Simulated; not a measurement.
# One shape, several levels: B2 (SMILES B#B)

Wanted: a comparison of 6 runs (U-r2SCAN/6-31G, U-r2SCAN0/6-31G, UB2PLYP/6-31G, UBLYP/3-21G, RPA@PBE/6-31G, UCCSD/3-21G) of B2. 

The results are computed with an electronic-structure code.

45 further runs of the same task are left out: 2 that didn't finish, 43 set aside as unsound or not needed.

**1. The molecule**

B2 has 2 atoms, charge 0, and is taken as a triplet. As SMILES, `B#B`. The B2–B1 distance was set to 2.810 Å, away from the relaxed value.

**2. The energy at U-r2SCAN/6-31G (run 1)**

Contents of job.yaml:

```yaml
crystal:
  periodic: [false, false, false]
  atoms:
    - {symbol: B, position_ang: [0.000000, 0.000000, -1.405080]}
    - {symbol: B, position_ang: [0.000000, 0.000000, 1.405120]}
basis:
  gaussian: {orbitals: 6-31G}
magnetization: {spin_polarized: true, initial_magnetization: 2}
hamiltonian: {xc: r2scan}
accuracy: high
```

Run with:

```bash
$ dft run job.yaml --threads 1 --pin off --max-ram 2610MiB --events-out events.jsonl --progress --plain --runs-dir runs
```

Output:

```text
Warning: RAYON_NUM_THREADS=1 ignored (pool sized by the plan → 1); use --threads N
Functional definition: r2SCAN
  name "r2SCAN"
  parameter k0 = 0.174
  parameter k1 = 0.065
  parameter a1 = 4.9479
  exchange = r2scan_x(k0 = k0, k1 = k1, a1 = a1)
  correlation = r2scan_c
412 factors; integrals over basis functions are off by at most 3.0e-9 eV
mean field evaluation 1: about -1341.2525 eV, gradient 1.4e0 eV
mean field evaluation 2: about -1341.2875 eV, gradient 4.7e-1 eV
mean field evaluation 4: about -1341.2948 eV, gradient 2.1e-1 eV
mean field evaluation 8: about -1341.2963 eV, gradient 7.7e-2 eV
mean field evaluation 16: about -1341.2964 eV, gradient 6.0e-6 eV
mean field evaluation 32: about -1341.2964 eV, gradient 9.0e-7 eV
mean field evaluation 64: about -1341.2964 eV, gradient 3.3e-7 eV
mean field evaluation 96: about -1340.3857 eV, gradient 2.7e-1 eV
mean field -1341.29641805 eV, -49.2917341999 hartree, gradient 1.7e-8 eV, S^2 2.009188; 15 other end points of the search recorded, 0 dependent functions left out
reference -1341.29641924 eV, -49.2917342437 hartree; 6, 4 occupied and 12, 14 virtual orbitals, 412 factors
Total energy: -1341.29641924 eV, -49.2917342437 hartree
```

Run time: 17 s. Hardware: 1 thread of Arm Neoverse N1, shared host; peak memory 0.14 GiB.

**3. The energy at U-r2SCAN0/6-31G (run 2)**

Contents of input.yaml:

```yaml
crystal:
  periodic: [false, false, false]
  atoms:
    - {symbol: B, position_ang: [0.000000, 0.000000, -1.405080]}
    - {symbol: B, position_ang: [0.000000, 0.000000, 1.405120]}
basis:
  gaussian:
    orbitals: 6-31G
magnetization:
  spin_polarized: true
  initial_magnetization: 2
hamiltonian:
  xc: {name: r2SCAN0}
accuracy: high
```

Run with:

```bash
$ dft run input.yaml --threads 1 --pin off --max-ram 2610MiB --events-out events.jsonl --progress --plain --runs-dir runs
```

Output:

```text
Warning: RAYON_NUM_THREADS=1 ignored (pool sized by the plan → 1); use --threads N
Functional definition: r2SCAN0
  name "r2SCAN0"
  parameter a = 0.25
[... 3 set-up lines as earlier in the session ...]
  exchange = (1 - a)*r2scan_x(k0 = k0, k1 = k1, a1 = a1) + a*exact_x
[... 1 set-up line as earlier in the session ...]
412 factors; integrals over basis functions are off by at most 3.0e-9 eV
mean field evaluation 1: about -1340.9509 eV, gradient 1.6e0 eV
mean field evaluation 2: about -1341.0078 eV, gradient 6.8e-1 eV
mean field evaluation 4: about -1341.0290 eV, gradient 7.8e-2 eV
mean field evaluation 8: about -1341.0307 eV, gradient 1.9e-3 eV
mean field evaluation 16: about -1341.0307 eV, gradient 6.5e-7 eV
mean field evaluation 32: about -1340.9521 eV, gradient 5.4e-1 eV
mean field -1341.03068515 eV, -49.2819686958 hartree, gradient 5.4e-9 eV, S^2 2.018318; 3 other end points of the search recorded, 0 dependent functions left out
reference -1341.03068607 eV, -49.2819687297 hartree; 6, 4 occupied and 12, 14 virtual orbitals, 412 factors
Total energy: -1341.03068607 eV, -49.2819687297 hartree
```

Run time: 6.9 s. Hardware: 1 thread of Arm Neoverse N1, shared host; peak memory 0.14 GiB.

Runs 3 to 5 aren't shown in full; the table further down has their settings and results.

**4. The energy at UCCSD/3-21G (run 6)**

input.yaml, as its differences from that of step 3:

```diff
@@ -7,3 +7,3 @@
   gaussian:
-    orbitals: 6-31G
+    orbitals: 3-21G.json
 magnetization:
@@ -11,4 +11,7 @@
   initial_magnetization: 2
-hamiltonian:
-  xc: {name: r2SCAN0}
+correlation:
+  method: ccsd
+  frozen_orbitals: {B: 1}
 accuracy: high
+scf:
+  omitted_lower_state_checks: [cluster_reference, increment]
```

The basis set 3-21G is read from a file made from the Basis Set Exchange's data (not shown).

Run with:

```bash
$ dft run input.yaml --threads 1 --pin off --max-ram 2610MiB --events-out events.jsonl --progress --plain --runs-dir runs
```

Output:

```text
Warning: RAYON_NUM_THREADS=1 ignored (pool sized by the plan → 1); use --threads N
[... 21 lines left out ...]
2 core orbitals not correlated: weight in the atoms' cores, before any rotation towards them, 1.000 or more for the frozen orbitals, at most 0.000 for the correlated occupied ones
[... 40 lines left out ...]
Total energy: -1330.00163168 eV, -48.8766584566 hartree
Checks for a lower state left out: cluster_reference, increment
```

It took 0.97 s on 1 thread of Arm Neoverse N1, shared host.

**5. The series**

| run | level | frozen core orbitals | energy (Eh) | ⟨S²⟩ | wall time |
| --- | --- | --- | --- | --- | --- |
| 1 | U-r2SCAN/6-31G | – | -49.291734 | 2.009 | 17 s |
| 2 | U-r2SCAN0/6-31G | – | -49.281969 | 2.018 | 6.9 s |
| 3 | UB2PLYP/6-31G | 2 | -49.251069 | 2.016 | 5.4 s |
| 4 | UBLYP/3-21G | – | -49.051399 | 2.002 | 3.9 s |
| 5 | RPA@PBE/6-31G | 2 | -49.225065 | 2.002 | 6 s |
| 6 | UCCSD/3-21G | 2 | -48.876658 | 2.037 | 0.97 s |

**6. What came out**

```
                                          quantity         value
                               run 6: total energy  -48.87666 Eh
run 6: correlation energy (2 core orbitals frozen)     -91.1 mEh
          run 6: ⟨S²⟩ of the reference determinant         2.037
                              run 6: T1 diagnostic         0.089
```

In words: Totals of different functionals can't be ranked against each other. All runs together took 41 s, the longest 17 s.
